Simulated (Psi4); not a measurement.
# CCSD/def2-TZVP (sweep point 8) run of [CH3]− (SMILES [CH3-])

Aim: the vertical ionisation energy of [CH3]− at CCSD/def2-TZVP (sweep point 8), from 2 runs. 

The results are computed with Psi4 1.11.

2 further runs of the same task are left out: 2 set aside as unsound or not needed.

### Step 1. The structure to begin with

[CH3]− has 4 atoms, charge -1, and is taken as a singlet. SMILES: `[CH3-]`. The coordinates come from a PBE0-D4/def2-TZVPD relaxation.

Bond lengths: C1–H2 1.111 Å, C1–H3 1.111 Å, C1–H4 1.111 Å. Angles: H2–C1–H3 104.7°, H2–C1–H4 104.7°, H3–C1–H4 104.7°.

### Step 2. A single-point energy at CCSD/def2-TZVP (sweep point 8)

input.dat

```
memory 1600 mb

molecule mol {
  -1 1
  C     -0.146350    -0.155270     0.261210
  H      0.134550     0.900100     0.465250
  H     -0.783290    -0.107350    -0.647820
  H      0.795090    -0.637480    -0.078660
  symmetry c1
}

set basis def2-TZVP
set puream true
set scf_type pk
set num_frozen_docc 1

E = energy('ccsd')
```

Command:

```bash
$ psi4 -n 1 input.dat output.dat
```

output.dat:

```text
[...]
  Running in c1 symmetry.
[...]
  Nuclear repulsion =    9.475665225726113
[...]
  Multiplicity = 1
[...]
  Nalpha       = 5
  Nbeta        = 5
[...]
    Number of basis functions: 49
[...]
   @RHF iter   1:   -39.35076625314124   -4.67730e-01   1.06109e-02 DIIS/ADIIS
[...]
   @RHF iter  10:   -39.51353253036606   -4.83169e-12   5.98900e-09 DIIS
[...]
    Orbital Energies [Eh]
    ---------------------
    Doubly Occupied:
       1A    -10.902638     2A     -0.599485     3A     -0.232492
       4A     -0.232488     5A     -0.020384
[...]
  @RHF Final Energy:   -39.51353253036606
   => Energetics <=
    Nuclear Repulsion Energy =              9.4756652257261127
    One-Electron Energy =                 -74.0034247911389400
    Two-Electron Energy =                  25.0142270350467726
    Total Energy =                        -39.5135325303660494
[...]
 Multipole Moments:
 ------------------------------------------------------------------------------------
     Multipole            Electronic (a.u.)      Nuclear  (a.u.)        Total (a.u.)
 ------------------------------------------------------------------------------------
 L = 1.  Multiply by 2.5417464519 to convert [e a0] to [Debye]
 Dipole X            :         -0.1466876            0.4383497            0.2916620
 Dipole Y            :         -0.1556059            0.4650670            0.3094611
 Dipole Z            :          0.2617837           -0.7823950           -0.5206114
 Magnitude           :                                                    0.6722121
[...]
      * MP2 total energy                      =  -39.711010502178546
[...]
      * CCSD total energy                     =  -39.728661051849336
[...]
```

It took 4.8 s on 1 thread of Intel Xeon at 2.70GHz, shared host; peak memory 0.26 GiB.

### Step 3. Doublet neutral CH3 at the same level

calc.dat

```
memory 1.6 GB

molecule molecule1 {
  0 2
  C     -0.146350    -0.155270     0.261210
  H      0.134550     0.900100     0.465250
  H     -0.783290    -0.107350    -0.647820
  H      0.795090    -0.637480    -0.078660
  symmetry c1
}

set reference uhf
set puream true
set scf_type pk
set num_frozen_docc 1
set maxiter 100

result, w = energy('ccsd/def2-TZVP', return_wfn=True)
```

Command:

```bash
$ psi4 -i calc.dat -o calc.out -n 1
```

calc.out:

```text
[...]
  Running in c1 symmetry.
[...]
  Nuclear repulsion =    9.475665225726113
[...]
  Multiplicity = 2
[...]
  Nalpha       = 5
  Nbeta        = 4
[...]
    Number of basis functions: 49
[...]
   @UHF iter   1:   -39.52513380940672   -6.42097e-01   4.36099e-03 ADIIS/DIIS
[...]
   @UHF iter  12:   -39.55628262637197   -9.09495e-13   2.77205e-09 DIIS
[...]
   @S^2 Observed:                7.582177146E-01
[...]
    Orbital Energies [Eh]
    ---------------------
    Alpha Occupied:
       1A    -11.254899     2A     -0.948016     3A     -0.550288
       4A     -0.550284     5A     -0.445790
    Alpha Virtual:
       6A      0.155684     7A      0.227915     8A      0.227916
       9A      0.314547    10A      0.314547    11A      0.324988
      12A      0.419858    13A      0.629635    14A      0.629639
      15A      0.669657    16A      0.784918    17A      0.784919
      18A      0.929958    19A      1.124869    20A      1.124869
      21A      1.588316    22A      1.720065    23A      1.738470
      24A      1.738473    25A      1.810944    26A      1.973638
[...]
  @UHF Final Energy:   -39.55628262637197
   => Energetics <=
    Nuclear Repulsion Energy =              9.4756652257261127
    One-Electron Energy =                 -71.1550844257343869
    Two-Electron Energy =                  22.1231365736363088
    Total Energy =                        -39.5562826263719671
  UHF NO Occupations:
  HONO-2 :    3  A 1.9987884
  HONO-1 :    4  A 1.9983121
[...]
 Multipole Moments:
 ------------------------------------------------------------------------------------
     Multipole            Electronic (a.u.)      Nuclear  (a.u.)        Total (a.u.)
 ------------------------------------------------------------------------------------
 L = 1.  Multiply by 2.5417464519 to convert [e a0] to [Debye]
 Dipole X            :         -0.3231201            0.4383497            0.1152296
 Dipole Y            :         -0.3428080            0.4650670            0.1222590
 Dipole Z            :          0.5767146           -0.7823950           -0.2056805
 Magnitude           :                                                    0.2655741
[...]
      * MP2 total energy                      =  -39.707058401926780
[...]
      * CCSD total energy                     =  -39.728950582284781
[...]
```

It took 5.7 s on 1 thread of Intel Xeon at 2.70GHz, shared host; peak memory 0.26 GiB.

### Step 4. Outcome

At CCSD/def2-TZVP (sweep point 8), 1 core orbital frozen:

| quantity | value |
| --- | --- |
| singlet [CH3]−: total energy | -39.72866 Eh |
| singlet [CH3]−: HOMO energy (Hartree–Fock orbitals) | -0.55 eV |
| singlet [CH3]−: LUMO energy (Hartree–Fock orbitals) | 10.05 eV |
| singlet [CH3]−: HOMO–LUMO gap (to an unbound level, set by the basis) | 10.60 eV |
| singlet [CH3]−: correlation energy (1 core orbital frozen) | -215.1 mEh |
| singlet [CH3]−: T1 diagnostic | 0.008 |
| doublet neutral CH3: total energy | -39.72895 Eh |
| doublet neutral CH3: HOMO energy (Hartree–Fock orbitals) (highest over α and β) | -12.13 eV |
| doublet neutral CH3: LUMO energy (Hartree–Fock orbitals) (lowest over α and β) | 2.30 eV |
| doublet neutral CH3: correlation energy (1 core orbital frozen) | -172.7 mEh |
| doublet neutral CH3: ⟨S²⟩ of the reference determinant | 0.758 |
| doublet neutral CH3: T1 diagnostic | 0.014 |
| vertical detachment energy (to the doublet neutral) | -0.008 eV |

In words: The species is unbound against losing an electron at this level, by 0.01 eV (−0.2 kcal/mol); missing correlation or diffuse functions can give that sign where the real anion is bound.
